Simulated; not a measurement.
System: C$_{2}$H$_{2}$Cl, charge 0, doublet. C2H2Cl (SMILES C=[C]Cl, doublet).
B3LYP-D3(BJ)/def2-TZVP minimum from the program:
```xyz
5

C      0.0924     0.6987    -0.0099
C      1.3520     1.0534    -0.0189
Cl    -0.7322    -0.7609     0.0128
H      2.1572     0.3219    -0.0114
H      1.6238     2.1015    -0.0342
```
Charge 0, spin multiplicity 2.

Atomisation energy term by term, kcal/mol (programs: the program). Open shells are spin-unrestricted; no spin-orbit coupling. Correlated methods leave the cores frozen. Rows without X2C or -DK are non-relativistic. CBS(X,Y): correlation extrapolated as X^-3, Hartree-Fock from the larger set (Q,5: extrapolated as (X+1)exp(-9√X)). A bracket is a step between two methods taken in the basis named. '+ core + X2C': CCSD(T) terms for core correlation (cc-pwCVTZ, 1s frozen past Ne) and scalar relativity (cc-pVTZ-DK). For partners of very few electrons the exact lower level stands in for a higher one. The UHF reference of C2H2Cl (C=[C]Cl, doublet) is spin-contaminated (<S^2> up to 0.21 over the pure value in the sets run).

| term | basis | kcal/mol |
|---|---|---|
| Hartree-Fock | CBS(cc-pV(Q+d)Z,cc-pV(5+d)Z) | 309.77 |
| CCSD correlation | CBS(cc-pV(Q+d)Z,cc-pV(5+d)Z) | 106.33 |
| (T) | CBS(cc-pV(Q+d)Z,cc-pV(5+d)Z) | 10.04 |
| CCSDT(Q) - CCSD(T) | cc-pV(D+d)Z | 1.00 |
| core correlation | cc-pwCVTZ | 2.29 |
| scalar relativity | X2C, cc-pVTZ-DK | -0.51 |
| minus zero-point energy | B3LYP-D3(BJ)/def2-TZVP, harmonic | -18.36 |
| sum: D0 |  | 410.6 |
